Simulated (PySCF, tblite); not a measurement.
# C₄H₆O₂: deprotonation, part 3 of 4

tblite 0.8.0 and PySCF 2.14.0. Atoms count from 0. Earlier steps stand in the parts before.

## 20. Single point (C4H5O2−): PBE0-D3(BJ)/ma-def2-SVP

Geometry: PBE0-D3(BJ)/ma-def2-SVP.

The job: settings as JSON, then the geometry in Å.

```
{"job": {"kind": "sp", "xc": "PBE0", "basis": "ma-def2-SVP", "d3": "d3bj", "grid": 2}, "charge": -1, "multiplicity": 1}
C      1.853801    -0.351741     0.042787
C      0.663857     0.114347    -0.482841
O      0.455340     0.751628    -1.561507
C     -0.584370    -0.195265     0.352536
C     -1.883762     0.210873    -0.308460
O     -0.590307    -0.710841     1.459233
H      2.792230    -0.180175    -0.492190
H      1.864927    -0.889741     0.992315
H     -1.850480     1.283420    -0.550718
H     -1.978028    -0.298855    -1.279302
H     -2.731456    -0.029395     0.348531
```

What it wrote:

```text
coarse grid: 9616 points
cycle   1  E = -305.0476282553  dE =  7.536e-01  |g| = 1.057e+00  |ddm| = 4.155e+00
cycle   2  E = -302.6205114963  dE =  2.427e+00  |g| = 2.862e+00  |ddm| = 3.389e+02
cycle   3  E = -305.1649069387  dE = -2.544e+00  |g| = 7.270e-01  |ddm| = 3.388e+02
cycle   4  E = -305.2832568748  dE = -1.183e-01  |g| = 1.720e-01  |ddm| = 1.587e+00
cycle   5  E = -305.2888781448  dE = -5.621e-03  |g| = 8.547e-02  |ddm| = 6.043e-01
cycle   6  E = -305.2906644930  dE = -1.786e-03  |g| = 1.735e-02  |ddm| = 1.837e-01
cycle   7  E = -305.2907378452  dE = -7.335e-05  |g| = 3.199e-03  |ddm| = 4.131e-02
cycle   8  E = -305.2907400422  dE = -2.197e-06  |g| = 1.475e-03  |ddm| = 1.070e-02
final grid: 94112 points
cycle   9  E = -305.3465998715  dE =  7.315e-06  |g| = 1.451e-02  |ddm| = 1.016e-01
cycle  10  E = -305.3464464335  dE =  1.534e-04  |g| = 3.071e-02  |ddm| = 9.171e-02
cycle  11  E = -305.3466429831  dE = -1.965e-04  |g| = 2.145e-03  |ddm| = 7.643e-02
cycle  12  E = -305.3466441257  dE = -1.143e-06  |g| = 5.525e-04  |ddm| = 6.967e-03
cycle  13  E = -305.3466441854  dE = -5.969e-08  |g| = 1.383e-04  |ddm| = 1.410e-03
cycle  14  E = -305.3466441896  dE = -4.222e-09  |g| = 4.331e-05  |ddm| = 3.953e-04
converged SCF energy = -305.3466441896
```

Wall time 7.8 s (1 thread of Arm Neoverse N1, shared host).

## 21. Deprotonation: PBE0-D3(BJ)/ma-def2-SVP

This step combines the energies above: geometries from PBE0-D3(BJ)/ma-def2-SVP, zero-point and thermal terms from GFN2-xTB.

The job: settings as JSON, then the geometry in Å.

```
{"job": {"kind": "ac", "geom": {"xc": "PBE0", "basis": "ma-def2-SVP", "d3": "d3bj", "grid": 1}, "level": {"xc": "PBE0", "basis": "ma-def2-SVP", "d3": "d3bj"}}, "charge": 0, "multiplicity": 1}
C      1.941458    -0.217772     0.227838
C      0.641116     0.150491    -0.414006
O      0.539321     0.649478    -1.509185
C     -0.639340    -0.155696     0.399410
C     -1.941446     0.219513    -0.234898
O     -0.535662    -0.661637     1.491247
H      1.980650     0.144478     1.264993
H      2.774956     0.178713    -0.363745
H      2.017035    -1.315672     0.286800
H     -2.023586     1.318313    -0.264601
H     -1.978079    -0.115852    -1.280997
H     -2.773020    -0.195386     0.346686
```

Output (the driver's rows laid out field by field):

```text
deprotonation site by site, PBE0-D3(BJ)/ma-def2-SVP // PBE0-D3(BJ)/ma-def2-SVP

row 1
  formula                 C4H5O2
  charge                  -1
  multiplicity            1
  smiles                  C=C([O-])C(C)=O
  kept                    yes
  pieces                  1
  point_group             C1
  atom                    0
  element                 C
  faults                  imaginary_mode
  electronic              1510.96
  enthalpy                1481.92
  free_energy             1453.49
  share_gas               1.0
```

Run time: 15 s. Hardware: 1 thread of Arm Neoverse N1, shared host.

Energy needed to remove a proton (kJ/mol, gas phase, 298 K for the thermal columns):

```tsv
site	product	electronic	enthalpy	free energy
C0	C=C([O-])C(C)=O	1511.0	1481.9	1453.5
```

The driver flags rows whose values are rough: an imaginary mode (C0).

## 22. Single point (C4H6O2): LC-wPBE/ma-def2-TZVP

Geometry: PBE0-D3(BJ)/ma-def2-SVP.

Settings changed since step 21:

```diff
@@ -1,2 +1,2 @@
-{"job": {"kind": "ac", "geom": {"xc": "PBE0", "basis": "ma-def2-SVP", "d3": "d3bj", "grid": 1}, "level": {"xc": "PBE0", "basis": "ma-def2-SVP", "d3": "d3bj"}}, "charge": 0, "multiplicity": 1}
+{"job": {"kind": "sp", "xc": "LC-wPBE", "basis": "ma-def2-TZVP", "grid": 2}, "charge": 0, "multiplicity": 1}
 C      1.941458    -0.217772     0.227838
```

What it wrote:

```text
coarse grid: 10240 points
cycle   1  E = -306.1406456569  dE =  1.086e+00  |g| = 1.183e+00  |ddm| = 2.622e+00
cycle   2  E = -305.8603464733  dE =  2.803e-01  |g| = 1.828e+00  |ddm| = 1.789e+00
cycle   3  E = -306.4168767142  dE = -5.565e-01  |g| = 6.284e-02  |ddm| = 1.036e+00
cycle   4  E = -306.4180266835  dE = -1.150e-03  |g| = 2.719e-02  |ddm| = 1.089e-01
cycle   5  E = -306.4182594545  dE = -2.328e-04  |g| = 8.616e-03  |ddm| = 4.428e-02
cycle   6  E = -306.4182910060  dE = -3.155e-05  |g| = 2.711e-03  |ddm| = 1.752e-02
cycle   7  E = -306.4182950974  dE = -4.091e-06  |g| = 7.454e-04  |ddm| = 8.706e-03
final grid: 99480 points
cycle   8  E = -306.4020653748  dE = -6.550e-05  |g| = 5.867e-03  |ddm| = 5.790e-02
cycle   9  E = -306.4020638140  dE =  1.561e-06  |g| = 6.703e-03  |ddm| = 7.730e-03
cycle  10  E = -306.4020712065  dE = -7.392e-06  |g| = 9.037e-04  |ddm| = 3.692e-03
cycle  11  E = -306.4020713487  dE = -1.422e-07  |g| = 2.448e-04  |ddm| = 7.348e-04
cycle  12  E = -306.4020713651  dE = -1.645e-08  |g| = 4.616e-05  |ddm| = 3.591e-04
cycle  13  E = -306.4020713662  dE = -1.053e-09  |g| = 1.688e-05  |ddm| = 1.549e-04
converged SCF energy = -306.4020713662
```

It took 42 s on 1 thread of Arm Neoverse N1, shared host.

## 23. Single point (C4H5O2−): LC-wPBE/ma-def2-TZVP

Geometry: PBE0-D3(BJ)/ma-def2-SVP.

The job: settings as JSON, then the geometry in Å.

```
{"job": {"kind": "sp", "xc": "LC-wPBE", "basis": "ma-def2-TZVP", "grid": 2}, "charge": -1, "multiplicity": 1}
C      1.853801    -0.351741     0.042787
C      0.663857     0.114347    -0.482841
O      0.455340     0.751628    -1.561507
C     -0.584370    -0.195265     0.352536
C     -1.883762     0.210873    -0.308460
O     -0.590307    -0.710841     1.459233
H      2.792230    -0.180175    -0.492190
H      1.864927    -0.889741     0.992315
H     -1.850480     1.283420    -0.550718
H     -1.978028    -0.298855    -1.279302
H     -2.731456    -0.029395     0.348531
```

What it wrote:

```text
coarse grid: 9616 points
cycle   1  E = -305.5397088403  dE =  9.667e-01  |g| = 1.221e+00  |ddm| = 2.605e+00
cycle   2  E = -305.2826485388  dE =  2.571e-01  |g| = 1.794e+00  |ddm| = 1.009e+01
cycle   3  E = -305.8299178836  dE = -5.473e-01  |g| = 1.016e-01  |ddm| = 9.118e+00
cycle   4  E = -305.8321769246  dE = -2.259e-03  |g| = 6.201e-02  |ddm| = 3.240e-01
cycle   5  E = -305.8330212046  dE = -8.443e-04  |g| = 2.303e-02  |ddm| = 1.900e-01
cycle   6  E = -305.8331704036  dE = -1.492e-04  |g| = 9.623e-03  |ddm| = 6.355e-02
cycle   7  E = -305.8332172506  dE = -4.685e-05  |g| = 3.757e-03  |ddm| = 5.095e-02
cycle   8  E = -305.8332293533  dE = -1.210e-05  |g| = 1.435e-03  |ddm| = 2.390e-02
cycle   9  E = -305.8332317228  dE = -2.369e-06  |g| = 6.113e-04  |ddm| = 7.523e-03
final grid: 94112 points
cycle  10  E = -305.8170061890  dE = -6.267e-05  |g| = 5.701e-03  |ddm| = 7.301e-02
cycle  11  E = -305.8170046166  dE =  1.572e-06  |g| = 6.420e-03  |ddm| = 9.515e-03
cycle  12  E = -305.8170117766  dE = -7.160e-06  |g| = 8.874e-04  |ddm| = 5.406e-03
cycle  13  E = -305.8170117309  dE =  4.574e-08  |g| = 2.572e-04  |ddm| = 1.390e-03
cycle  14  E = -305.8170117606  dE = -2.970e-08  |g| = 8.946e-05  |ddm| = 1.134e-03
cycle  15  E = -305.8170117675  dE = -6.907e-09  |g| = 4.315e-05  |ddm| = 6.912e-04
converged SCF energy = -305.8170117675
```

Run time: 42 s. Hardware: 1 thread of Arm Neoverse N1, shared host.

## 24. Deprotonation: LC-wPBE/ma-def2-TZVP

This step combines the energies above: geometries from PBE0-D3(BJ)/ma-def2-SVP, zero-point and thermal terms from GFN2-xTB.

The job: settings as JSON, then the geometry in Å.

```
{"job": {"kind": "ac", "geom": {"xc": "PBE0", "basis": "ma-def2-SVP", "d3": "d3bj", "grid": 1}, "level": {"xc": "LC-wPBE", "basis": "ma-def2-TZVP"}}, "charge": 0, "multiplicity": 1}
C      1.941458    -0.217772     0.227838
C      0.641116     0.150491    -0.414006
O      0.539321     0.649478    -1.509185
C     -0.639340    -0.155696     0.399410
C     -1.941446     0.219513    -0.234898
O     -0.535662    -0.661637     1.491247
H      1.980650     0.144478     1.264993
H      2.774956     0.178713    -0.363745
H      2.017035    -1.315672     0.286800
H     -2.023586     1.318313    -0.264601
H     -1.978079    -0.115852    -1.280997
H     -2.773020    -0.195386     0.346686
```

Output (the driver's rows laid out field by field):

```text
deprotonation site by site, LC-wPBE/ma-def2-TZVP // PBE0-D3(BJ)/ma-def2-SVP

row 1
  formula                 C4H5O2
  charge                  -1
  multiplicity            1
  smiles                  C=C([O-])C(C)=O
  kept                    yes
  pieces                  1
  point_group             C1
  atom                    0
  element                 C
  faults                  imaginary_mode
  electronic              1536.07
  enthalpy                1507.03
  free_energy             1478.6
  share_gas               1.0
```

Wall time 85 s (1 thread of Arm Neoverse N1, shared host).

Energy needed to remove a proton (kJ/mol, gas phase, 298 K for the thermal columns):

```tsv
site	product	electronic	enthalpy	free energy
C0	C=C([O-])C(C)=O	1536.1	1507.0	1478.6
```

The driver flags rows whose values are rough: an imaginary mode (C0).

## 25. Single point (C₄H₆O₂): PBE-D3(BJ)/ma-def2-TZVP

Geometry: PBE0-D3(BJ)/ma-def2-SVP.

Settings changed since step 24:

```diff
@@ -1,2 +1,2 @@
-{"job": {"kind": "ac", "geom": {"xc": "PBE0", "basis": "ma-def2-SVP", "d3": "d3bj", "grid": 1}, "level": {"xc": "LC-wPBE", "basis": "ma-def2-TZVP"}}, "charge": 0, "multiplicity": 1}
+{"job": {"kind": "sp", "xc": "PBE", "basis": "ma-def2-TZVP", "d3": "d3bj", "grid": 2}, "charge": 0, "multiplicity": 1}
 C      1.941458    -0.217772     0.227838
```

What it wrote:

```text
coarse grid: 10240 points
cycle   1  E = -305.9910510773  dE =  7.709e-01  |g| = 1.177e+00  |ddm| = 2.732e+00
cycle   2  E = -304.2856031793  dE =  1.705e+00  |g| = 3.122e+00  |ddm| = 7.747e+00
cycle   3  E = -306.2232504940  dE = -1.938e+00  |g| = 3.637e-01  |ddm| = 7.230e+00
cycle   4  E = -306.2499259999  dE = -2.668e-02  |g| = 1.656e-01  |ddm| = 3.937e-01
cycle   5  E = -306.2561131292  dE = -6.187e-03  |g| = 2.454e-02  |ddm| = 1.213e-01
cycle   6  E = -306.2562348900  dE = -1.218e-04  |g| = 8.327e-03  |ddm| = 2.926e-02
cycle   7  E = -306.2562520042  dE = -1.711e-05  |g| = 1.101e-03  |ddm| = 1.182e-02
cycle   8  E = -306.2562520642  dE = -6.007e-08  |g| = 1.048e-03  |ddm| = 2.091e-03
final grid: 99480 points
cycle   9  E = -306.2463844620  dE = -9.366e-06  |g| = 2.226e-02  |ddm| = 1.242e-01
cycle  10  E = -306.2457002701  dE =  6.842e-04  |g| = 6.379e-02  |ddm| = 5.205e-02
cycle  11  E = -306.2464718771  dE = -7.716e-04  |g| = 5.588e-03  |ddm| = 4.261e-02
cycle  12  E = -306.2464783907  dE = -6.514e-06  |g| = 8.303e-04  |ddm| = 4.012e-03
cycle  13  E = -306.2464783943  dE = -3.618e-09  |g| = 8.704e-04  |ddm| = 1.443e-03
cycle  14  E = -306.2464785403  dE = -1.461e-07  |g| = 9.697e-05  |ddm| = 8.380e-04
cycle  15  E = -306.2464785425  dE = -2.154e-09  |g| = 2.227e-05  |ddm| = 1.239e-04
converged SCF energy = -306.2464785425
```

Run time: 41 s. Hardware: 1 thread of Arm Neoverse N1, shared host.

## 26. Single point (C₄H₅O₂−): PBE-D3(BJ)/ma-def2-TZVP

Geometry: PBE0-D3(BJ)/ma-def2-SVP.

The job: settings as JSON, then the geometry in Å.

```
{"job": {"kind": "sp", "xc": "PBE", "basis": "ma-def2-TZVP", "d3": "d3bj", "grid": 2}, "charge": -1, "multiplicity": 1}
C      1.853801    -0.351741     0.042787
C      0.663857     0.114347    -0.482841
O      0.455340     0.751628    -1.561507
C     -0.584370    -0.195265     0.352536
C     -1.883762     0.210873    -0.308460
O     -0.590307    -0.710841     1.459233
H      2.792230    -0.180175    -0.492190
H      1.864927    -0.889741     0.992315
H     -1.850480     1.283420    -0.550718
H     -1.978028    -0.298855    -1.279302
H     -2.731456    -0.029395     0.348531
```

What it wrote:

```text
coarse grid: 9616 points
cycle   1  E = -305.3509010548  dE =  7.647e-01  |g| = 1.272e+00  |ddm| = 2.711e+00
cycle   2  E = -299.7005972306  dE =  5.650e+00  |g| = 3.930e+00  |ddm| = 6.649e+03
cycle   3  E = -305.4565867720  dE = -5.756e+00  |g| = 9.357e-01  |ddm| = 6.649e+03
cycle   4  E = -305.6163710950  dE = -1.598e-01  |g| = 5.353e-01  |ddm| = 1.951e+00
cycle   5  E = -305.6583327042  dE = -4.196e-02  |g| = 3.183e-01  |ddm| = 1.273e+00
cycle   6  E = -305.6839787882  dE = -2.565e-02  |g| = 9.850e-02  |ddm| = 6.717e-01
cycle   7  E = -305.6855727935  dE = -1.594e-03  |g| = 6.428e-02  |ddm| = 4.742e-01
cycle   8  E = -305.6864927001  dE = -9.199e-04  |g| = 1.308e-02  |ddm| = 2.849e-01
cycle   9  E = -305.6865297520  dE = -3.705e-05  |g| = 4.589e-03  |ddm| = 3.594e-02
cycle  10  E = -305.6865327658  dE = -3.014e-06  |g| = 2.296e-03  |ddm| = 1.437e-02
final grid: 94112 points
cycle  11  E = -305.6763044021  dE =  2.060e-05  |g| = 2.309e-02  |ddm| = 2.375e-01
cycle  12  E = -305.6746866663  dE =  1.618e-03  |g| = 8.510e-02  |ddm| = 3.142e-01
cycle  13  E = -305.6764000011  dE = -1.713e-03  |g| = 8.650e-03  |ddm| = 3.105e-01
cycle  14  E = -305.6764190831  dE = -1.908e-05  |g| = 2.857e-03  |ddm| = 4.284e-02
cycle  15  E = -305.6764205214  dE = -1.438e-06  |g| = 8.478e-04  |ddm| = 1.037e-02
cycle  16  E = -305.6764206803  dE = -1.590e-07  |g| = 2.316e-04  |ddm| = 3.540e-03
cycle  17  E = -305.6764206883  dE = -7.934e-09  |g| = 9.444e-05  |ddm| = 8.999e-04
converged SCF energy = -305.6764206883
```

It took 41 s on 1 thread of Arm Neoverse N1, shared host.

## 27. Deprotonation: PBE-D3(BJ)/ma-def2-TZVP

This step combines the energies above: geometries from PBE0-D3(BJ)/ma-def2-SVP, zero-point and thermal terms from GFN2-xTB.

The job: settings as JSON, then the geometry in Å.

```
{"job": {"kind": "ac", "geom": {"xc": "PBE0", "basis": "ma-def2-SVP", "d3": "d3bj", "grid": 1}, "level": {"xc": "PBE", "basis": "ma-def2-TZVP", "d3": "d3bj"}}, "charge": 0, "multiplicity": 1}
C      1.941458    -0.217772     0.227838
C      0.641116     0.150491    -0.414006
O      0.539321     0.649478    -1.509185
C     -0.639340    -0.155696     0.399410
C     -1.941446     0.219513    -0.234898
O     -0.535662    -0.661637     1.491247
H      1.980650     0.144478     1.264993
H      2.774956     0.178713    -0.363745
H      2.017035    -1.315672     0.286800
H     -2.023586     1.318313    -0.264601
H     -1.978079    -0.115852    -1.280997
H     -2.773020    -0.195386     0.346686
```

Output (the driver's rows laid out field by field):

```text
deprotonation site by site, PBE-D3(BJ)/ma-def2-TZVP // PBE0-D3(BJ)/ma-def2-SVP

row 1
  formula                 C4H5O2
  charge                  -1
  multiplicity            1
  smiles                  C=C([O-])C(C)=O
  kept                    yes
  pieces                  1
  point_group             C1
  atom                    0
  element                 C
  faults                  imaginary_mode
  electronic              1496.69
  enthalpy                1467.65
  free_energy             1439.21
  share_gas               1.0
```

It took 83 s on 1 thread of Arm Neoverse N1, shared host.

Energy needed to remove a proton (kJ/mol, gas phase, 298 K for the thermal columns):

```tsv
site	product	electronic	enthalpy	free energy
C0	C=C([O-])C(C)=O	1496.7	1467.7	1439.2
```

The driver flags rows whose values are rough: an imaginary mode (C0).

## 28. Single point (C₄H₆O₂): M06-2X/ma-def2-TZVP

Geometry: PBE0-D3(BJ)/ma-def2-SVP.

Settings changed since step 27:

```diff
@@ -1,2 +1,2 @@
-{"job": {"kind": "ac", "geom": {"xc": "PBE0", "basis": "ma-def2-SVP", "d3": "d3bj", "grid": 1}, "level": {"xc": "PBE", "basis": "ma-def2-TZVP", "d3": "d3bj"}}, "charge": 0, "multiplicity": 1}
+{"job": {"kind": "sp", "xc": "M06-2X", "basis": "ma-def2-TZVP", "grid": 3}, "charge": 0, "multiplicity": 1}
 C      1.941458    -0.217772     0.227838
```

What it wrote:

```text
coarse grid: 45912 points
cycle   1  E = -306.2398846544  dE =  1.051e+00  |g| = 1.041e+00  |ddm| = 2.665e+00
cycle   2  E = -305.8713704388  dE =  3.685e-01  |g| = 1.834e+00  |ddm| = 2.131e+00
cycle   3  E = -306.4633118299  dE = -5.919e-01  |g| = 7.307e-02  |ddm| = 1.335e+00
cycle   4  E = -306.4644861646  dE = -1.174e-03  |g| = 4.796e-02  |ddm| = 1.203e-01
cycle   5  E = -306.4650149406  dE = -5.288e-04  |g| = 1.182e-02  |ddm| = 4.669e-02
cycle   6  E = -306.4650520983  dE = -3.716e-05  |g| = 3.483e-03  |ddm| = 1.919e-02
cycle   7  E = -306.4650552043  dE = -3.106e-06  |g| = 1.196e-03  |ddm| = 8.242e-03
final grid: 143488 points
cycle   8  E = -306.4661468062  dE = -6.421e-06  |g| = 2.162e-03  |ddm| = 2.377e-02
cycle   9  E = -306.4661462861  dE =  5.201e-07  |g| = 2.909e-03  |ddm| = 3.246e-03
cycle  10  E = -306.4661478252  dE = -1.539e-06  |g| = 4.076e-04  |ddm| = 1.638e-03
cycle  11  E = -306.4661478560  dE = -3.081e-08  |g| = 1.195e-04  |ddm| = 4.051e-04
cycle  12  E = -306.4661478596  dE = -3.545e-09  |g| = 1.262e-05  |ddm| = 1.529e-04
converged SCF energy = -306.4661478596
```

Wall time 46 s (1 thread of Arm Neoverse N1, shared host); peak memory 0.73 GiB.

(Continued in part 4 of 4.)
